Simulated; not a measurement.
Job for the program: R-BLYP/def2-TZVPPD on CH4 (SMILES C) with ghost functions. Files ending in .json are basis or fitting sets from the Basis Set Exchange.

Input:
```yaml
crystal:
  periodic: [false, false, false]
  atoms:
    - {symbol: C, position_ang: [0.00820515, -0.16965032, 4.96737296]}
    - {symbol: H, position_ang: [-0.84941543, -0.82540038, 4.82321316]}
    - {symbol: H, position_ang: [0.92751319, -0.74726809, 4.87903473]}
    - {symbol: H, position_ang: [-0.00450736, 0.61435908, 4.21179559]}
    - {symbol: H, position_ang: [-0.04254727, 0.27987601, 5.95799987]}
basis:
  gaussian:
    orbitals: def2-TZVPPD.json
    ghost_atoms:
      - {symbol: Si, position_ang: [0.20331064, -1.37407707, 1.33719304]}
      - {symbol: I, position_ang: [-0.54154177, 0.91006252, 0.81056812]}
      - {symbol: H, position_ang: [0.36378712, -2.10872982, 0.06698413]}
      - {symbol: H, position_ang: [-0.82273715, -2.01560807, 2.18061796]}
      - {symbol: H, position_ang: [1.48993111, -1.29052714, 2.05362554]}
hamiltonian:
  xc: {name: BLYP}
scf: {lower_state_search: off}
```

It printed:

```
WARN dft: RAYON_NUM_THREADS=1 ignored (pool sized by the plan → 1); use --threads N
Functional definition: BLYP
these checks for a lower state are left out or cut short: stability, starts, cluster_reference, orbital_swaps, neighbouring_geometries, increment
integrals: 0.19 GiB planned
1206 factors; their error is unknown
mean field: 1.25 GiB planned
mean field evaluation 1: about -1093.9012 eV, gradient 6.1e1 eV
mean field evaluation 2: about -1083.6866 eV, gradient 7.9e1 eV
mean field evaluation 4: about -1102.1239 eV, gradient 3.2e-1 eV
mean field evaluation 8: about -1102.1063 eV, gradient 2.6e-3 eV
mean field evaluation 16: about -1102.1063 eV, gradient 6.7e-7 eV
mean field -1102.10627409 eV, -40.5016585382 hartree, gradient 1.0e-6 eV, S^2 0.000000; 0 other end points of the search recorded, 0 dependent functions left out
reference -1102.10654907 eV, -40.5016686436 hartree; 5, 5 occupied and 258, 258 virtual orbitals, 1206 factors
Total energy: -1102.10654907 eV, -40.5016686436 hartree
Checks for a lower state left out: stability, starts, cluster_reference, orbital_swaps, neighbouring_geometries, increment
```

The calculation finished and met its thresholds.

Cost: about 5 core-seconds (a rough figure).
